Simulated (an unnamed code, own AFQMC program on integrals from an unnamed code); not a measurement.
Integrals from the unnamed code, then the random walk in our own AFQMC program.

```yaml
crystal:
  periodic: [false, false, false]
  atoms:
    - {symbol: F, position_ang: [-0.506567, -2.056540, 0.628255]}
    - {symbol: C, position_ang: [0.128639, -0.872591, 0.531147]}
    - {symbol: F, position_ang: [1.186226, -0.920930, 1.377578]}
    - {symbol: C, position_ang: [0.532860, -0.410199, -0.865661]}
    - {symbol: C, position_ang: [0.041201, 1.002050, -0.472604]}
    - {symbol: C, position_ang: [-0.708927, 0.387026, 0.731438]}
    - {symbol: H, position_ang: [1.591561, -0.546744, -1.126163]}
    - {symbol: H, position_ang: [-0.101870, -0.884745, -1.627123]}
    - {symbol: H, position_ang: [-0.568714, 1.536174, -1.213457]}
    - {symbol: H, position_ang: [0.866226, 1.656244, -0.157687]}
    - {symbol: H, position_ang: [-0.616499, 0.870804, 1.713665]}
    - {symbol: H, position_ang: [-1.767137, 0.184350, 0.514612]}
basis:
  gaussian: {orbitals: def2-SVP}
magnetization: {spin_polarized: false}
correlation: {method: ccsd_t, electrons: outside_noble_gas, hamiltonian_folder: ham}
```

```sh
$ dft run in.yaml --threads 1 --pin off --events-out ev --progress --plain --max-ram 24576MiB --backend cuda --devices 0, --max-vram 18GiB
```

Options of the walk:

```
--method phaseless --trial cisd --walkers 1900 --populations 20 --least-time 60 --time-step 0.005 --steps-per-block 50 --equilibration-blocks 28 --max-blocks 4000 --target-error 0.00036 --factor-cut 1e-05 --seed 3557 --release-times 0.21,0.42,0.63,0.9 --release-step 0.03 --release-every 5 --taylor-order 6
```

Times are imaginary, in 1/Eh. The walk had a cap of 261 s. With eight or more populations the least sampling time is a fifth of least-time, and the error comes from their spread.

Output of the walk:

```
orbitals 108  electrons 18 18  factors 927 of 1152
reference energy -353.54762619 Eh
CCSD correlation -0.96090808 Eh in 10 cycles, weight of the determinant in the CISD state 0.7702
energy of the start -354.508518 Eh
 block  time / (1/Eh)  mean weight  energy / Eh
     1     0.250  1.0005  -354.469218
     2     0.500  1.0004  -354.494406
     3     0.750  0.9997  -354.507880
     4     1.000  0.9996  -354.522336
     5     1.250  1.0005  -354.527245
     8     2.000  0.9995  -354.534392
    13     3.250  1.0003  -354.539071
    22     5.500  0.9999  -354.534878
    31     7.750  1.0001  -354.539564
    40    10.000  1.0008  -354.532343
    49    12.250  0.9993  -354.534508
    58    14.500  0.9994  -354.533776
    67    16.750  0.9995  -354.535740
    76    19.000  0.9999  -354.534656
    79    19.750  1.0003  -354.547873
    85    21.250  0.9992  -354.539996
    94    23.500  0.9998  -354.541805
   103    25.750  1.0012  -354.529526
   112    28.000  0.9996  -354.535256
   121    30.250  1.0000  -354.533529
   130    32.500  1.0003  -354.530443
   139    34.750  0.9994  -354.533494
error from the spread of 20 populations
released: time / (1/Eh)  energy / Eh  error  mean overlap
  0.21  -354.535464  0.000700  1.0057
  0.42  -354.536299  0.000676  1.0024
  0.63  -354.536512  0.000910  0.9975
  0.90  -354.537555  0.000906  0.9901
energy -354.535612 +/- 0.000472 Eh
(rows thinned)
```

The run passed its tests (sampling time, drift between the halves within three errors, error under three times the target), which doesn't prove that it has relaxed, ending at its cap on processor time.

Against this walk (error 12.8 meV) on the same determinant: CCSD(T) 52.3 meV higher. The error is statistical and leaves out the bias of the constraint. None of these is a sure reference here. The released energies are still falling (meV from the phaseless value at times in 1/Eh: 4 ± 19 at 0.21, -19 ± 18 at 0.42, -24 ± 25 at 0.63, -53 ± 25 at 0.90), so they give no level.

Cautions: constraint bias not in the error; error above the target (12.8 against 9.8 meV).

The walk took 4.4 min on 1 × NVIDIA H100 80GB HBM3 with 2 threads of AMD EPYC 7R13 Processor (Zen 3), with other jobs on the host (the card was shared). The log's last line is the phaseless energy.
